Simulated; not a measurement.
Input (r2SCAN/def2-TZVPD):

Input:
```yaml
crystal:
  periodic: [false, false, false]
  atoms:
    - {symbol: C, position_ang: [-0.00541272, 0.00514807, 0.86088345]}
    - {symbol: C, position_ang: [-0.00020344, -0.64634739, -0.49579893]}
    - {symbol: C, position_ang: [0.00648613, 0.64037189, -0.50345144]}
    - {symbol: H, position_ang: [0.90225350, 0.00400638, 1.46236727]}
    - {symbol: H, position_ang: [-0.92057007, 0.01341463, 1.45085018]}
    - {symbol: H, position_ang: [-0.00162276, -1.57792247, -1.03216063]}
    - {symbol: H, position_ang: [0.01471952, 1.56546606, -1.05085530]}
basis:
  gaussian:
    orbitals: def2-TZVPD
hamiltonian:
  xc: {name: r2SCAN}
magnetization: {spin_polarized: true, initial_magnetization: 2}
```

End of the output:

```
Functional definition: r2SCAN
integrals: 0.04 GiB planned
726 factors; their error is unknown
mean field: 0.58 GiB planned
mean field evaluation 1: about -3160.4174 eV, gradient 4.1e1 eV
mean field evaluation 2: about -3143.9135 eV, gradient 6.3e1 eV
mean field evaluation 4: about -3168.3683 eV, gradient 7.0e0 eV
mean field evaluation 8: about -3168.6141 eV, gradient 5.4e-2 eV
mean field evaluation 16: about -3168.5780 eV, gradient 4.8e-4 eV
mean field -3168.57795707 eV, -116.4430921830 hartree, gradient 2.5e-5 eV, S^2 2.014455; 0 other end points of the search recorded, 0 dependent functions left out
reference -3168.57797045 eV, -116.4430926748 hartree; 12, 10 occupied and 135, 137 virtual orbitals, 726 factors
Total energy: -3168.57797045 eV, -116.4430926748 hartree
```
